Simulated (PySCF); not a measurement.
Molecule: SMILES F[C@H]1C=CC1, C4H5F.

Geometry (Å), atoms numbered from 1 in this order:
```xyz
10

F    -1.8471    0.8010    0.5040
C    -0.8514    0.3661   -0.3285
C     0.5198    0.9497   -0.1195
C     1.0764   -0.2545    0.0815
C    -0.2295   -1.0120    0.0252
H    -1.2249    0.4320   -1.3660
H     0.9051    1.9699   -0.1817
H     2.1102   -0.5912    0.1991
H    -0.3263   -1.8124   -0.7272
H    -0.5930   -1.3807    0.9967
```

Geometry PBE0-D3(BJ)/def2-SVP throughout; GIAO in PySCF 2.14, gas phase, one conformer, non-relativistic; equivalent atoms averaged; basis pcSseg-2.

**Question.** How do the shifts δ (against CFCl3, TMS at the same level) depend on the functional? (a selection of nuclei; ppm; last column core-seconds on 1 thread of an Arm Neoverse V1, shared host; the GGAs took longer than the global hybrids here, which isn't the general rule, and the cause wasn't traced)

**Answer.** 
```tsv
functional	kind	F1	C4	C3	C2	C5	H7	H6	H9	H10	core-s
HF	Hartree–Fock	-152.3	150.5	148.7	80.9	38.2	6.44	4.96	2.63	2.62	12
LDA	LDA	-211.4	155.7	156.4	96.0	45.8	6.52	5.55	2.93	2.69	28
PBE	GGA	-203.3	149.6	150.4	94.1	45.2	6.48	5.47	2.91	2.67	35
BLYP	GGA	-201.2	149.4	149.9	95.4	45.9	6.44	5.48	2.92	2.67	35
BP86	GGA	-204.7	149.2	149.8	93.9	45.2	6.46	5.45	2.90	2.67	35
OPBE	GGA	-196.2	144.6	145.5	90.9	44.0	6.51	5.40	2.90	2.70	35
KT2	GGA	-205.3	140.9	141.9	92.3	45.2	6.32	5.54	2.97	2.76	35
KT3	GGA	-196.5	139.2	140.1	91.4	44.8	6.34	5.47	2.95	2.74	35
B97-D	GGA	-197.0	144.8	145.2	92.8	44.9	6.42	5.44	2.91	2.70	33
B3LYP	global hybrid	-188.9	151.3	151.3	92.4	44.2	6.45	5.33	2.84	2.66	22
PBE0	global hybrid	-187.6	151.5	151.5	90.4	43.2	6.48	5.28	2.81	2.66	21
mPW1PW91	global hybrid	-187.1	151.6	151.6	90.6	43.3	6.47	5.26	2.80	2.66	21
WP04	global hybrid	-185.1	150.5	149.7	93.9	44.8	6.23	5.13	2.75	2.66	22
B97-2	global hybrid	-185.9	148.1	148.1	89.9	43.1	6.44	5.27	2.82	2.67	21
BHandHLYP	global hybrid	-173.2	152.4	151.7	88.2	42.0	6.44	5.17	2.75	2.66	20
CAM-B3LYP	range-separated hybrid	-181.5	154.3	154.1	91.6	43.1	6.49	5.29	2.79	2.64	28
wB97X-D	range-separated hybrid	-182.6	152.8	152.7	89.9	42.6	6.49	5.20	2.75	2.62	26
LC-wPBE	range-separated hybrid	-174.8	157.4	157.1	90.0	41.5	6.56	5.17	2.71	2.57	36
```

**Question.** Which nucleus among those listed moves most, in ppm?

**Answer.** F1 (fluorine on an sp3 carbon): from -211.4 ppm with LDA to -152.3 ppm with HF. The smallest spread is 0.18 ppm, at H10. Proton shifts span only some 12 ppm, so a few tenths of a ppm matter as much there as several ppm in carbon.
